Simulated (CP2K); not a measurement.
# GFN1-xTB run of C2H4F2S2 (SMILES FC(F)SCS)

What is the energy difference between two shapes of C2H4F2S2 at GFN1-xTB? 

The calculation is run with CP2K 2026.2.

3 further runs of the same task are left out: 1 that didn't finish, 2 set aside as unsound or not needed.

## (1) The system as given

The species is C2H4F2S2 (10 atoms), meant as a singlet with charge 0. As SMILES, `FC(F)SCS`. The shape comes from a force field and isn't a relaxed structure. This is one conformer, not always the lowest.

Bond lengths: F1–C2 1.406 Å, C2–F3 1.388 Å, C2–S4 1.863 Å, S4–C5 1.832 Å, C5–S6 1.810 Å, C2–H7 1.095 Å, C5–H8 1.122 Å, C5–H9 1.078 Å, S6–H10 1.355 Å. Some angles: F1–C2–F3 108.4°, F1–C2–S4 108.0°, F3–C2–S4 112.0°, C2–S4–C5 95.5°, S4–C5–S6 111.9°, F1–C2–H7 108.7°, F3–C2–H7 110.3°, S4–C2–H7 109.5°, S4–C5–H8 104.1°, S4–C5–H9 109.3°.

## (2) Energy and forces at GFN1-xTB

Input file molecule.xyz:

```xyz
10

F     -0.221700    -1.420100     1.509800
C     -0.437400    -0.033600     1.422500
F     -1.588900     0.185200     0.678600
S      1.062400     0.732200     0.626100
C      0.869800    -0.130800    -0.978400
S     -0.167700     0.806500    -2.128000
H     -0.557900     0.367000     2.434700
H      1.911300    -0.171000    -1.394100
H      0.498200    -1.128000    -0.803500
H     -1.285000     0.741400    -1.364800
```

Input file job.inp:

```
&GLOBAL
  PROJECT_NAME job
  RUN_TYPE ENERGY_FORCE
  PRINT_LEVEL MEDIUM
&END GLOBAL

&FORCE_EVAL
  METHOD QS
  &DFT
    &QS
      METHOD XTB
      EPS_DEFAULT 1.0E-10
      &XTB
        GFN_TYPE 1
        CHECK_ATOMIC_CHARGES F
      &END XTB
    &END QS
    &POISSON
      PERIODIC NONE
      POISSON_SOLVER ANALYTIC
    &END POISSON
    &SCF
      SCF_GUESS ATOMIC
      EPS_SCF 1.0E-06
      MAX_SCF 100
      ADDED_MOS 2
      &DIAGONALIZATION
        ALGORITHM STANDARD
      &END DIAGONALIZATION
      &MIXING
        METHOD DIRECT_P_MIXING
        ALPHA 0.4
      &END MIXING
      &SMEAR ON
        METHOD FERMI_DIRAC
        ELECTRONIC_TEMPERATURE [K] 300
      &END SMEAR
    &END SCF
    &PRINT
      &MOMENTS
        PERIODIC F
        REFERENCE COM
        MAX_MOMENT 1
      &END MOMENTS
      &MO ON
        ENERGIES T
        OCCUPATION_NUMBERS T
        NDIGITS 6
        &EACH
          QS_SCF 0
        &END EACH
        ADD_LAST NUMERIC
      &END MO
      &HIRSHFELD OFF
      &END HIRSHFELD
    &END PRINT
  &END DFT
  &SUBSYS
    &CELL
      ABC 11.5 10.2 12.6
      PERIODIC NONE
    &END CELL
    &TOPOLOGY
      COORD_FILE_NAME molecule.xyz
      COORD_FILE_FORMAT XYZ
      &CENTER_COORDINATES
      &END CENTER_COORDINATES
    &END TOPOLOGY
  &END SUBSYS
  &PRINT
    &FORCES ON
    &END FORCES
  &END PRINT
&END FORCE_EVAL
```

Launch:

```sh
$ OMP_NUM_THREADS=1 cp2k.psmp -i job.inp > job.out 2>&1
```

Standard output:

```text
CP2K| version string:                                       CP2K version 2026.2
 CP2K| Input file name                                                   job.inp

 GLOBAL| Basis set file name                                           BASIS_SET
 GLOBAL| Potential file name                                           POTENTIAL
 GLOBAL| Coordinate file name                                       molecule.xyz
 GLOBAL| Method name                                                        CP2K
 GLOBAL| Project name                                                        job
 GLOBAL| Run type                                                   ENERGY_FORCE
 GLOBAL| FFT library                                                       FFTW3
 GLOBAL| Diagonalization library                                       ScaLAPACK
 GLOBAL| Global print level                                               MEDIUM
 GLOBAL| Total number of message passing processes                             1
 GLOBAL| Number of threads for this process                                    1
 GLOBAL| CPU model name           Intel(R) Xeon(R) Platinum 8259CL CPU @ 2.50GHz

 CELL| Volume [angstrom^3]:                                          1477.980000
 CELL| Vector a [angstrom]:      11.500     0.000     0.000   |a| =    11.500000
 CELL| Vector b [angstrom]:       0.000    10.200     0.000   |b| =    10.200000
 CELL| Vector c [angstrom]:       0.000     0.000    12.600   |c| =    12.600000
 CELL| Angle (b,c), alpha [degree]:                                    90.000000
 CELL| Angle (a,c), beta  [degree]:                                    90.000000
 CELL| Angle (a,b), gamma [degree]:                                    90.000000
 CELL| Numerically orthorhombic:                                             YES
 CELL| Periodicity                                                          NONE

 GENERATE|  Preliminary Number of Bonds generated:                             0
 GENERATE|  Achieved consistency in connectivity generation.

 xTB| Parameter file                                             xTB1_parameters
 xTB| Basis expansion STO-NG                                                   6
 xTB| Basis expansion STO-NG for Hydrogen                                      4
 xTB| Repulsive pair potential accuracy                               0.1000E-09
 xTB| Repulsive enhancement factor                                      0.000000
 xTB| Halogen interaction potential                                            T
 xTB| Halogen interaction potential cutoff radius                         20.000
 xTB| Nonbonded interactions                                                   F
 xTB| vdW potential type:                                              DFTD3(BJ)
 xTB| D3 Dispersion: Parameter                                         dftd3.dat
 xTB| Huckel constants ks kp kd                        1.850     2.250     2.000
 xTB| Huckel constants ksp k2sh                                  2.080     2.850
 xTB| Mataga-Nishimoto exponent                                            2.000
 xTB| Repulsion potential exponent                                         1.500
 xTB| Coordination number scaling kcn(s) kcn(p) kc     0.006    -0.003    -0.005
 xTB| Electronegativity scaling                                           -0.007
 xTB| Halogen potential scaling kxr kx2                          1.300     0.440
 xTB| SCC mixer:                                                       AUTO
 xTB| tblite accuracy:                                                 1.000E+00
 xTB| tblite SCC mixer damping:                                            0.400
 xTB| tblite SCC mixer iterations:                                           250
 xTB| tblite SCC mixer memory:                                               250
 xTB| tblite SCC mixer solver:                                         GVD
 xTB| tblite SCC mixer omega0:                                         1.000E-02
 xTB| tblite SCC mixer min weight:                                     1.000E+00
 xTB| tblite SCC mixer max weight:                                     1.000E+05
 xTB| tblite SCC mixer weight factor:                                  1.000E-02

 vdW POTENTIAL|                                                   Pair Potential
 vdW POTENTIAL|          DFT-D3 (Version 3.1)
 vdW POTENTIAL|          Potential Form: S. Grimme et al, JCP 132: 154104 (2010)
 vdW POTENTIAL|          BJ Damping: S. Grimme et al, JCC 32: 1456 (2011)
 vdW POTENTIAL|          Cutoff Radius [Bohr]:                             15.00
 vdW POTENTIAL|          s6 Scaling Factor:                               1.0000
 vdW POTENTIAL|          a1 Damping Factor:                               0.6300
 vdW POTENTIAL|          s8 Scaling Factor:                               2.4000
 vdW POTENTIAL|          a2 Damping Factor:                               5.0000
 vdW POTENTIAL|          Cutoff for CN calculation:                   0.1000E-05

 ATOMIC KIND INFORMATION

  1. Atomic kind: F                                     Number of atoms:       2

     Orbital Basis Set                                           Fluorine_STO-6G

       Number of orbital shell sets:                                           2
       Number of orbital shells:                                               2
       Number of primitive Cartesian functions:                               12
       Number of Cartesian basis functions:                                    4
       Number of spherical basis functions:                                    4
       Norm type:                                                              2

[... 104 lines left out ...]
 PW_GRID| Grid span                                                    FULLSPACE

 POISSON| Solver                                                        ANALYTIC
 POISSON| Periodicity                                                       NONE

 Extrapolation method: initial_guess

 Number of electrons:                                                         38
 Number of occupied orbitals:                                                 19
 Number of molecular orbitals:                                                21

 Number of orbital functions:                                                 42
 Number of independent orbital functions:                                     42

 SCF WAVEFUNCTION OPTIMIZATION

  Step     Update method      Time    Convergence         Total energy    Change
  ------------------------------------------------------------------------------
     1 P_Mix/Diag. 0.40E+00    0.0     1.03006000       -23.8357099752 -2.38E+01
     2 P_Mix/Diag. 0.40E+00    0.0     0.43442216       -23.8230639062  1.26E-02
     3 P_Mix/Diag. 0.40E+00    0.0     0.14214172       -23.9084444932 -8.54E-02
     4 P_Mix/Diag. 0.40E+00    0.0     0.05843513       -23.9638673805 -5.54E-02
     5 DIIS/Diag.  0.17E-01    0.0     0.02802676       -23.9977269128 -3.39E-02
     6 DIIS/Diag.  0.31E-01    0.0     0.01451721       -24.0481313201 -5.04E-02
     7 DIIS/Diag.  0.75E-02    0.0     0.00457477       -24.0487775633 -6.46E-04
     8 DIIS/Diag.  0.23E-02    0.0     0.00145750       -24.0488020238 -2.45E-05
     9 DIIS/Diag.  0.47E-03    0.0     0.00032313       -24.0488053853 -3.36E-06
    10 DIIS/Diag.  0.30E-04    0.0     0.00004029       -24.0488056457 -2.60E-07
    11 DIIS/Diag.  0.24E-04    0.0     0.00002104       -24.0488056457 -1.57E-11
    12 DIIS/Diag.  0.61E-05    0.0     0.00000580       -24.0488056468 -1.02E-09
    13 DIIS/Diag.  0.34E-05    0.0     0.00000569       -24.0488056468 -2.78E-11
    14 DIIS/Diag.  0.45E-05    0.0     0.00000359       -24.0488056468  4.93E-12
    15 DIIS/Diag.  0.19E-05    0.0     0.00000110       -24.0488056468 -1.06E-11
    16 DIIS/Diag.  0.30E-06    0.0     0.00000042       -24.0488056468 -2.98E-12

  *** SCF run converged in    16 steps ***

  Core Hamiltonian energy:                                    -24.17736279229576
  Repulsive potential energy:                                   0.08534372890596
  Electronic energy:                                            0.04628972137375
  DFTB3 3rd order energy:                                       0.00091141871932
  Dispersion energy:                                           -0.00398772350836
  Correction for halogen bonding:                               0.00000000000000
  Electronic entropic energy:                                  -0.00000000000000
  Fermi energy:                                                -0.27005168634556

  Total energy:                                               -24.04880564680510
  Total energy (extrapolated to T->0):                        -24.04880564680510

 MULLIKEN POPULATION ANALYSIS

  # Atom   Element   Kind        Atomic population                    Net charge
       1     F          1                 7.269090                     -0.269090
       3     F          1                 7.259897                     -0.259897
       2     C          2                 3.547711                      0.452289
[... 6 lines of this table left out ...]
      10     H          4                 0.861540                      0.138460
 # Total charge                          38.000000                      0.000000

 TB_DIPOLE| Dipole type                                             non-periodic
 TB_DIPOLE| Ref. Point [Bohr]      10.56209359      10.56156069      11.58086357
 TB_DIPOLE| Moment [a.u.]           0.28047303       0.27333532       0.29114313
 TB_DIPOLE| Moment [Debye]          0.71289127       0.69474902       0.74001195
 TB_DIPOLE| Derivative [a.u.]       0.00000000       0.00000000       0.00000000

 MO| EIGENVALUES AND OCCUPATION NUMBERS
 MO|
 MO|  Index      Eigenvalue [a.u.]        Eigenvalue [eV]             Occupation
 MO|      1              -0.895945             -24.379903               2.000000
 MO|      2              -0.882304             -24.008712               2.000000
 MO|      3              -0.870942             -23.699548               2.000000
[... 17 lines of this table left out ...]
 MO|     21              -0.200845              -5.465277               0.000000
 MO| Sum:                                                              38.000000
 MO| E(Fermi):           -0.270052 a.u.         -7.348480 eV
 MO| Band gap:            0.165883 a.u.          4.513907 eV

 ENERGY| Total FORCE_EVAL ( QS ) energy [hartree]            -24.048805646805000

 FORCES| Atomic forces [hartree/bohr]
 FORCES|   Atom     x               y               z               |f|
 FORCES|      1 -1.22320776E-02  3.63843664E-02 -3.61950009E-03   3.85557599E-02
 FORCES|      2  1.53775086E-02 -1.12511805E-02 -1.96701982E-02   2.73856446E-02
 FORCES|      3  2.65119311E-02 -9.18442561E-03  2.00686334E-02   3.44961768E-02
[... 7 lines of this table left out ...]
 FORCES| Sum    -1.35308431E-16  3.14635470E-16 -1.05818132E-16
 FORCES| Total atomic force                                       3.58470819E-16

 MEMORY| Estimated peak process memory [MiB]                                 199

 -------------------------------------------------------------------------------
 ----                             MULTIGRID INFO                            ----
 -------------------------------------------------------------------------------
 total grid count     :          3422              cutoff [a.u.]            1.00

 -------------------------------------------------------------------------------
 -                                                                             -
 -                                T I M I N G                                  -
 -                                                                             -
 -------------------------------------------------------------------------------
 SUBROUTINE                       CALLS  ASD         SELF TIME        TOTAL TIME
                                MAXIMUM       AVERAGE  MAXIMUM  AVERAGE  MAXIMUM
 CP2K                                 1  1.0    0.008    0.008    0.172    0.172
 qs_init_subsys                       1  2.0    0.003    0.003    0.101    0.101
 qs_dispersion_pairpot_init           1  3.0    0.087    0.087    0.087    0.087
 qs_forces                            1  2.0    0.000    0.000    0.060    0.060
 qs_energies                          1  3.0    0.000    0.000    0.057    0.057
 scf_env_do_scf                       1  4.0    0.000    0.000    0.049    0.049
 scf_env_do_scf_inner_loop           16  5.0    0.001    0.001    0.049    0.049
 qs_scf_new_mos                      16  6.0    0.000    0.000    0.042    0.042
 cp_dbcsr_plus_fm_fm_t               18  7.9    0.000    0.000    0.020    0.020
 calculate_dm_sparse                 17  7.0    0.000    0.000    0.019    0.019
 dbcsr_multiply_generic              18  8.9    0.001    0.001    0.015    0.015
 copy_dbcsr_to_fm                    33  7.4    0.001    0.001    0.010    0.010
 eigensolver                         17  7.0    0.001    0.001    0.010    0.010
 dbcsr_complete_redistribute         69  9.2    0.004    0.004    0.009    0.009
 qs_diis_b_step                      15  7.0    0.000    0.000    0.009    0.009
 -------------------------------------------------------------------------------

 -------------------------------------------------------------------------------
```

Run time: 1.2 s. Hardware: 1 thread of Intel Xeon Platinum 8259CL at 2.50GHz (Skylake/Cascade Lake), shared host; peak memory 0.19 GiB.

[end of part 1 of 2]
